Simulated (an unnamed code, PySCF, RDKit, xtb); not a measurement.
**Which structure has the formula CH2B?**

Only the formula CH2B is given (odd number of electrons). Aim: find the structure of lowest free energy at 298.15 K, then its properties.

The funnel: GFN2-xTB relaxations, single points with a density functional, relaxations at PBE0-D3(BJ)/def2-SVP, harmonic vibrations, and a last energy at a higher level. All values are calculated.

6 further runs of the same task are left out: 6 set aside as unsound or not needed.

## Step 1: Candidates

A program enumerates the bonding patterns with one Lewis structure each (two rings at most, one unusual centre or charged pair), with their diastereomers. O–O, O–halogen and N–halogen bonds and N–N–N chains are not drawn. That gives 2 candidates.

```csv
label,SMILES,spin
c356,B=[CH],doublet
c819,[B]=C,doublet
```

Candidates are built by distance geometry, with a force field where one applies, in up to four conformers (letters a to d). 16 starts with atoms placed at random are added, to find patterns that the rules miss.

## Step 2: Cheap relaxation of all starts

All 20 starts are relaxed the same way. One of them, c174 (atoms placed at random), in full:

start.xyz reads:

```xyz
4
c174
C     -0.650260     1.764970    -0.154090
B     -0.033180    -0.159820    -1.195710
H      0.413040    -1.388750    -0.441570
H     -0.877690    -0.641810    -1.571140
```

Started as:

```
$ xtb start.xyz --gfn 2 --opt --uhf 1
```

The program printed, cut to the lines that bear on the results:

```text
* xtb version 6.7.1
[...]
          :  # basis functions                  10          :
[...]
          :  # electrons                         9          :
[...]
          :  Hamiltonian                  GFN2-xTB          :
[...]
          :  net charge                          0          :
          :  unpaired electrons                  1          :
[...]
   *** convergence criteria satisfied after 16 iterations ***
[...]
   *** GEOMETRY OPTIMIZATION CONVERGED AFTER 26 ITERATIONS ***
[...]
   *** convergence criteria satisfied after 3 iterations ***
[...]
         ::                     SUMMARY                     ::
         :::::::::::::::::::::::::::::::::::::::::::::::::::::
         :: total energy              -4.243879208094 Eh    ::
         :: gradient norm              0.000406653590 Eh/a0 ::
         :: HOMO-LUMO gap              5.981615847331 eV    ::
         ::.................................................::
         :: SCC energy                -4.336536542807 Eh    ::
         :: -> isotropic ES            0.017459745440 Eh    ::
         :: -> anisotropic ES          0.001549979842 Eh    ::
         :: -> anisotropic XC          0.003863568688 Eh    ::
         :: -> dispersion             -0.000909132201 Eh    ::
         :: repulsion energy           0.092657334713 Eh    ::
         :: add. restraining           0.000000000000 Eh    ::
         :: total charge              -0.000000000000 e     ::
         :::::::::::::::::::::::::::::::::::::::::::::::::::::
[...]
         5        1.5000           -0.3654118              -9.9434 (HOMO)
         6                         -0.1455914              -3.9617 (LUMO)
[...]
     #   Z          covCN         q      C6AA      α(0)
     1   6          1.835    -0.169    36.002     9.694
     2   5          1.853     0.181    38.477    13.064
     3   1          0.946    -0.064     4.445     3.296
     4   1          0.927     0.052     2.297     2.370
[...]
     #   Z sym  total        # sym  WBO       # sym  WBO       # sym  WBO
 ---------------------------------------------------------------------------
     1   6      3.088 --     2      2.100     4      0.984
     2   5      3.094 --     1      2.100     3      0.986
     3   1      0.996 --     2      0.986
     4   1      0.997 --     1      0.984
 ---------------------------------------------------------------------------
[...]
molecular dipole:
                 x           y           z       tot (Debye)
 q only:        0.039      -0.035       0.019
   full:        0.025      -0.020       0.012       0.086
molecular quadrupole (traceless):
[...]
          | TOTAL ENERGY               -4.243879208094 Eh   |
          | GRADIENT NORM               0.000406653590 Eh/α |
          | HOMO-LUMO GAP               5.981615847331 eV   |
           -------------------------------------------------
[...]
```

## Step 3: What the search left

20 of the 20 relaxations converged; 18 ended on a minimum already found. 2 distinct structures remain:

```csv
label,start,SMILES after,spin,energy (kcal/mol)
c249,random and drawn,B=[CH],doublet,0.0
c819a,drawn and random,[B]=C,doublet,19.8
```

GFN2-xTB has no spin polarisation, so it can't rank spin states and is rough for open shells.

## Step 4: Second filter: single points

A choice of the minima (the low ones first, few conformers of a pattern, up to a cap) and the lowest that fell apart get a single point at r2SCAN-D4/def2-SVP on the tight-binding geometry, and one at HF/STO-3G for comparison. The first, c249:

input.yaml reads:

```yaml
basis:
  gaussian:
    orbitals: def2-SVP
crystal:
  periodic: [false, false, false]
  atoms:
    - {symbol: C, position_ang: [-0.810037, 0.517561, -0.363132]}
    - {symbol: B, position_ang: [0.431819, -0.011513, -0.314070]}
    - {symbol: H, position_ang: [-1.784315, 0.932661, -0.401533]}
    - {symbol: H, position_ang: [1.484023, -0.460018, -0.272585]}
hamiltonian:
  xc: r2scan
  dispersion: d4
magnetization:
  spin_polarized: true
  initial_magnetization: 1
total_charge: 0
scf:
  lower_state_search: "off"
```

Started as:

```
$ dft run input.yaml --threads 1 --pin off --max-ram 2610MiB --events-out events.jsonl --progress --plain --runs-dir runs
```

The program printed, cut to the lines that bear on the results:

```text
Warning: RAYON_NUM_THREADS=1 ignored (pool sized by the plan → 1); use --threads N
Functional definition: r2SCAN
  name "r2SCAN"
[...]
428 factors; their error is unknown
[...]
mean field -1739.40751814 eV, -63.9220472791 hartree, gradient 2.1e-6 eV, S^2 0.755035; 0 other end points of the search recorded, 0 dependent functions left out
reference -1739.40752655 eV, -63.9220475881 hartree; 7, 6 occupied and 31, 32 virtual orbitals, 428 factors
Total energy: -1739.41500579 eV, -63.9223224449 hartree
Checks for a lower state left out: stability, starts, cluster_reference, orbital_swaps, neighbouring_geometries, increment
```

Run time: 2.8 s. Hardware: 1 thread of Arm Neoverse V1, shared host.

Relative energies in kcal/mol, each column from its lowest structure that stays in one piece:

```
label  SMILES     spin  GFN2-xTB  HF/STO-3G  r2SCAN-D4/def2-SVP
 c249  B=[CH]  doublet       0.0        0.0                 0.0
c819a   [B]=C  doublet      19.8       12.0                 9.7
```

## Step 5: Refinement at PBE0-D3(BJ)/def2-SVP

2 candidates are relaxed at PBE0-D3(BJ)/def2-SVP (chosen among the lowest in one piece). The first, c249:

input.yaml reads:

```yaml
crystal:
  periodic: [false, false, false]
  atoms:
    - {symbol: C, position_ang: [-0.810037, 0.517561, -0.363132]}
    - {symbol: B, position_ang: [0.431819, -0.011513, -0.314070]}
    - {symbol: H, position_ang: [-1.784315, 0.932661, -0.401533]}
    - {symbol: H, position_ang: [1.484023, -0.460018, -0.272585]}
basis:
  gaussian: {orbitals: def2-SVP}
magnetization: {spin_polarized: true, initial_magnetization: 1}
hamiltonian: {xc: pbe0, dispersion: d3bj}
relax: {f_tol: 0.003}
```

Started as:

```
$ dft run input.yaml --threads 1 --pin off --max-ram 2610MiB --events-out events.jsonl --progress --plain --runs-dir runs
```

The program printed, cut to the lines that bear on the results:

```text
Warning: RAYON_NUM_THREADS=1 ignored (pool sized by the plan → 1); use --threads N
[...]
Functional definition: PBE0
  name "PBE0"
[...]
436 factors; integrals over basis functions are off by at most 1.9e-4 eV
[...]
mean field -1738.19719101 eV, -63.8775685774 hartree, gradient 2.3e-11 eV, S^2 0.753276; 2 other end points of the search recorded, 0 dependent functions left out
[...]
reference -1738.19721073 eV, -63.8775693021 hartree; 7, 6 occupied and 31, 32 virtual orbitals, 436 factors
relax step   1: F+E_penalty+E_count = -1738.22984641 eV  Δ(F+E_penalty+E_count) = +0.000e0 eV  max|allowed force component| = 1.112e0 eV/Å  Δτ_max = 0.0000 Å  (900 SCF iters, accepted)
[...]
relax step   3: F+E_penalty+E_count = -1738.26539233 eV  Δ(F+E_penalty+E_count) = -1.942e-3 eV  max|allowed force component| = 1.117e-2 eV/Å  Δτ_max = 0.0095 Å  (130 SCF iters, accepted)
[...]
relax step   4: F+E_penalty+E_count = -1738.26539544 eV  Δ(F+E_penalty+E_count) = -3.103e-6 eV  max|allowed force component| = 1.129e-4 eV/Å  Δτ_max = 0.0004 Å  (84 SCF iters, accepted)
436 factors; integrals over basis functions are off by at most 2.2e-4 eV
[...]
mean field -1738.23284139 eV, -63.8788787046 hartree, gradient 2.6e-8 eV, S^2 0.753451; 3 other end points of the search recorded, 0 dependent functions left out
[...]
reference -1738.23286125 eV, -63.8788794343 hartree; 7, 6 occupied and 31, 32 virtual orbitals, 436 factors
Total energy: -1738.26541529 eV, -63.8800757733 hartree
Atom 0 at    -0.819265     0.521480    -0.363490 Å, force    -0.000001     0.000086     0.000102 eV/Å
Atom 1 at     0.431496    -0.011444    -0.314098 Å, force    -0.000104    -0.000110    -0.000088 eV/Å
Atom 2 at    -1.812467     0.944689    -0.402643 Å, force    -0.000008    -0.000007    -0.000044 eV/Å
Atom 3 at     1.521726    -0.476034    -0.271089 Å, force     0.000113     0.000030     0.000031 eV/Å
Dipole moment:    -0.015949     0.006803    -0.000619 e Å
```

It took 76 s on 1 thread of Arm Neoverse V1, shared host.

Energy change by step (eV): 0.0000, -0.0336, -0.0355, -0.0355.

After the run. Bond lengths: C1–B2 1.360 Å, C1–H3 1.080 Å, B2–H4 1.186 Å. Angles: C1–B2–H4 180.0°, B2–C1–H3 180.0°.

## Step 6: Ranking at PBE0-D3(BJ)/def2-SVP

```csv
label,spin,r2SCAN-D4/def2-SVP (kcal/mol),"PBE0-D3(BJ)/def2-SVP, relaxed (kcal/mol)",time
c249,doublet,0.0,0.0,76 s
c819a,doublet,9.7,10.8,7.8 s
```

c249: Bond lengths: C1–B2 1.360 Å, C1–H3 1.080 Å, B2–H4 1.186 Å. Angles: C1–B2–H4 180.0°, B2–C1–H3 180.0°.

c819a: Bond lengths: C1–B2 1.392 Å, C1–H3 1.095 Å, C1–H4 1.095 Å. Angles: B2–C1–H3 121.4°, B2–C1–H4 121.5°, H3–C1–H4 117.1°.

## Step 7: Vibrations and thermal terms

The lowest few in one piece go on as finalists. Harmonic vibrations at PBE0-D3(BJ)/def2-SVP test each finalist and give the zero-point energy and the thermal terms. The first, c249:

input.yaml reads:

```yaml
crystal:
  periodic: [false, false, false]
  atoms:
    - {symbol: C, position_ang: [0.000000, 0.000000, -0.706618]}
    - {symbol: B, position_ang: [0.000000, 0.000000, 0.653841]}
    - {symbol: H, position_ang: [0.000000, 0.000000, -1.786937]}
    - {symbol: H, position_ang: [0.000000, 0.000000, 1.839714]}
basis:
  gaussian:
    orbitals: def2-SVP
phonons: {}
scf:
  lower_state_search: "off"
magnetization:
  spin_polarized: true
  initial_magnetization: 1
hamiltonian:
  xc: {name: PBE0}
  dispersion: d3bj
```

Started as:

```
$ dft run input.yaml --threads 1 --pin off --max-ram 2610MiB --events-out events.jsonl --progress --plain --runs-dir runs
```

The program printed, cut to the lines that bear on the results:

```text
Warning: RAYON_NUM_THREADS=1 ignored (pool sized by the plan → 1); use --threads N
[... 2 set-up lines as earlier in the session ...]
[...]
436 factors; integrals over basis functions are off by at most 2.7e-4 eV
[...]
mean field -1738.23284099 eV, -63.8788786898 hartree, gradient 3.4e-6 eV, S^2 0.753451; 0 other end points of the search recorded, 0 dependent functions left out
[...]
reference -1738.23286116 eV, -63.8788794313 hartree; 7, 6 occupied and 31, 32 virtual orbitals, 436 factors
[...]
436 factors; integrals over basis functions are off by at most 2.7e-4 eV
mean field -1738.23282663 eV, -63.8788781622 hartree, gradient 2.9e-6 eV, S^2 0.753452; 0 other end points of the search recorded, 0 dependent functions left out
[...]
reference -1738.23284681 eV, -63.8788789036 hartree; 7, 6 occupied and 31, 32 virtual orbitals, 436 factors
[...]
436 factors; integrals over basis functions are off by at most 2.7e-4 eV
[...]
436 factors; integrals over basis functions are off by at most 2.7e-4 eV
mean field -1738.23275518 eV, -63.8788755364 hartree, gradient 2.8e-6 eV, S^2 0.753450; 0 other end points of the search recorded, 0 dependent functions left out
[...]
reference -1738.23277535 eV, -63.8788762777 hartree; 7, 6 occupied and 31, 32 virtual orbitals, 436 factors
Total energy: -1738.26541521 eV, -63.8800757704 hartree
Atom 0 at     0.000000     0.000000    -0.706618 Å, force    -0.000000     0.000000    -0.000090 eV/Å
Atom 1 at     0.000000     0.000000     0.653841 Å, force     0.000000    -0.000000     0.000010 eV/Å
Atom 2 at     0.000000     0.000000    -1.786937 Å, force    -0.000000    -0.000000    -0.000011 eV/Å
Atom 3 at     0.000000     0.000000     1.839714 Å, force    -0.000000     0.000000     0.000090 eV/Å
Dipole moment:    -0.000000     0.000000    -0.017351 e Å
Vibrations: 541.13 641.42 697.75 724.53 1598.64 2841.91 3412.49 cm⁻¹, zero-point energy 0.648305 eV
Checks for a lower state left out: stability, starts, cluster_reference, orbital_swaps, neighbouring_geometries, increment
```

Wall time 13 s (1 thread of Arm Neoverse V1, shared host).

## Step 8: Thermal terms of the finalists

At 298.15 K and 1 atm, ideal gas, rigid rotor and harmonic oscillator:

```csv
label,SMILES,spin,point group,lowest mode (cm⁻¹),zero-point (kcal/mol),G − E (kcal/mol)
c249,B=[CH],doublet,C∞v,541,15.0,2.1
c819a,[B]=C,doublet,C2v,453,14.6,1.1
```

## Step 9: The final energy

Single points at CCSD(T)/def2-TZVPP on the refined geometries decide the order.

c249, CCSD(T)/def2-TZVPP:

input.yaml, as its differences from that of step 7:

```diff
@@ -9,6 +9,8 @@
   gaussian:
-    orbitals: def2-SVP
-phonons: {}
+    orbitals: def2-TZVPP
+correlation:
+  method: ccsd_t
+  frozen_orbitals: {H: 0, C: 1, B: 1}
 scf:
-  lower_state_search: "off"
+  omitted_lower_state_checks: [cluster_reference]
 magnetization:
@@ -16,4 +18 @@
   initial_magnetization: 1
-hamiltonian:
-  xc: {name: PBE0}
-  dispersion: d3bj
```

Started as:

```
$ dft run input.yaml --threads 1 --pin off --max-ram 2610MiB --events-out events.jsonl --progress --plain --runs-dir runs
```

The program printed, cut to the lines that bear on the results:

```text
Warning: RAYON_NUM_THREADS=1 ignored (pool sized by the plan → 1); use --threads N
Functional definition: HF
  name "HF"
[...]
534 factors; integrals over basis functions are off by at most 1.3e-3 eV
[...]
mean field -1731.22115162 eV, -63.6212038581 hartree, gradient 2.3e-6 eV, S^2 0.779642; 4 other end points of the search recorded, 0 dependent functions left out
2 core orbitals not correlated: weight in the atoms' cores, before any rotation towards them, 1.000 or more for the frozen orbitals, at most 0.000 for the correlated occupied ones
reference -1731.22115162 eV, -63.6212038581 hartree; 5, 4 occupied and 83, 84 virtual orbitals, 534 factors
second order -6.03187559 eV of doubles, -0.00000000 eV of singles
cycle   1  -6.46997480 eV  change   -4.4e-1 eV  update   6.3e-2
[...]
cycle  11  -6.73349939 eV  change   -7.2e-6 eV  update   1.1e-5
perturbative correction -0.28926581 eV, -0.0106303224 hartree
Total energy: -1738.24391682 eV, -63.8792857190 hartree
Checks for a lower state left out: cluster_reference
```

Run time: 4.2 s. Hardware: 1 thread of Arm Neoverse V1, shared host; peak memory 0.38 GiB.

## Step 10: c819a at CCSD(T)/def2-TZVPP

input.yaml reads:

```yaml
basis:
  gaussian:
    orbitals: def2-TZVPP
crystal:
  periodic: [false, false, false]
  atoms:
    - {symbol: C, position_ang: [-0.475636, -1.111841, 2.239007]}
    - {symbol: B, position_ang: [-1.135567, -1.457927, 1.063461]}
    - {symbol: H, position_ang: [-0.141319, -0.085799, 2.425636]}
    - {symbol: H, position_ang: [-0.268063, -1.853510, 3.017563]}
magnetization:
  spin_polarized: true
  initial_magnetization: 1
correlation:
  method: ccsd_t
  frozen_orbitals: {H: 0, C: 1, B: 1}
scf:
  omitted_lower_state_checks: [cluster_reference]
```

Started as:

```
$ dft run input.yaml --threads 1 --pin off --max-ram 2610MiB --events-out events.jsonl --progress --plain --runs-dir runs
```

The program printed, cut to the lines that bear on the results:

```text
Warning: RAYON_NUM_THREADS=1 ignored (pool sized by the plan → 1); use --threads N
[... 2 set-up lines as earlier in the session ...]
[...]
535 factors; integrals over basis functions are off by at most 1.0e-3 eV
[...]
mean field -1730.74362168 eV, -63.6036549566 hartree, gradient 5.8e-6 eV, S^2 0.932654; 6 other end points of the search recorded, 0 dependent functions left out
2 core orbitals not correlated: weight in the atoms' cores, before any rotation towards them, 1.000 or more for the frozen orbitals, at most 0.000 for the correlated occupied ones
reference -1730.74362168 eV, -63.6036549566 hartree; 5, 4 occupied and 83, 84 virtual orbitals, 535 factors
second order -5.92020479 eV of doubles, -0.00000000 eV of singles
cycle   1  -6.28593971 eV  change   -3.7e-1 eV  update   7.8e-2
[...]
cycle  13  -6.69072799 eV  change    3.9e-6 eV  update   2.8e-6
perturbative correction -0.31194237 eV, -0.0114636706 hartree
Total energy: -1737.74629203 eV, -63.8609983455 hartree
Checks for a lower state left out: cluster_reference
```

Run time: 5.7 s. Hardware: 1 thread of Arm Neoverse V1, shared host; peak memory 0.38 GiB.

## Step 11: Putting it together

Energies in kcal/mol from c249; G adds the thermal terms to the CCSD(T)/def2-TZVPP energy. The columns left of the relaxed level are at the tight-binding geometries.

```
label  SMILES     spin  GFN2-xTB  HF/STO-3G  r2SCAN-D4/def2-SVP  PBE0-D3(BJ)/def2-SVP  HF/def2-TZVPP  MP2/def2-TZVPP  CCSD(T)/def2-TZVPP     G  share at equilibrium     T1
 c249  B=[CH]  doublet       0.0        0.0                 0.0                   0.0            0.0             0.0                 0.0   0.0               100.0 %  0.022
c819a   [B]=C  doublet      19.8       12.0                 9.7                  10.8           11.0            13.6                11.5  10.4               < 0.1 %  0.048
```

Lowest found: c249, `B=[CH]`, a doublet of point group C∞v. Bond lengths: C1–B2 1.360 Å, C1–H3 1.080 Å, B2–H4 1.186 Å. Angles: C1–B2–H4 180.0°, B2–C1–H3 180.0°.

```xyz
4

C     0.0000    0.0000   -0.7066
B     0.0000    0.0000    0.6538
H     0.0000    0.0000   -1.7869
H     0.0000    0.0000    1.8397
```

## Step 12: Density, orbitals and dipole (PBE0/def2-TZVPD)

input.yaml reads:

```yaml
crystal:
  periodic: [false, false, false]
  atoms:
    - {symbol: C, position_ang: [0.000000, 0.000000, -0.706618]}
    - {symbol: B, position_ang: [0.000000, 0.000000, 0.653841]}
    - {symbol: H, position_ang: [0.000000, 0.000000, -1.786937]}
    - {symbol: H, position_ang: [0.000000, 0.000000, 1.839714]}
basis:
  gaussian:
    orbitals: def2-TZVPD
magnetization:
  spin_polarized: true
  initial_magnetization: 1
hamiltonian:
  xc: pbe0
output: {forces: true, orbitals: {seedname: orbitals}}
```

Started as:

```
$ dft run input.yaml --threads 1 --pin off --max-ram 2610MiB --events-out events.jsonl --progress --plain --runs-dir runs
```

The program printed, cut to the lines that bear on the results:

```text
Warning: RAYON_NUM_THREADS=1 ignored (pool sized by the plan → 1); use --threads N
[... 2 set-up lines as earlier in the session ...]
[...]
441 factors; their error is unknown
[...]
mean field -1740.15900497 eV, -63.9496639103 hartree, gradient 1.2e-5 eV, S^2 0.753947; 0 other end points of the search recorded, 0 dependent functions left out
[...]
reference -1740.15903044 eV, -63.9496648466 hartree; 7, 6 occupied and 85, 86 virtual orbitals, 441 factors
Total energy: -1740.15903044 eV, -63.9496648466 hartree
Atom 0 at     0.000000     0.000000    -0.706618 Å, force    -0.000000     0.000000     0.205026 eV/Å
Atom 1 at     0.000000     0.000000     0.653841 Å, force     0.000000     0.000000    -0.251951 eV/Å
Atom 2 at     0.000000     0.000000    -1.786937 Å, force     0.000000    -0.000000     0.392512 eV/Å
Atom 3 at     0.000000     0.000000     1.839714 Å, force     0.000000    -0.000000    -0.345587 eV/Å
Dipole moment:     0.000000     0.000000     0.006280 e Å
```

Run time: 1.9 s. Hardware: 1 thread of Arm Neoverse V1, shared host.

[end of part 1 of 2]
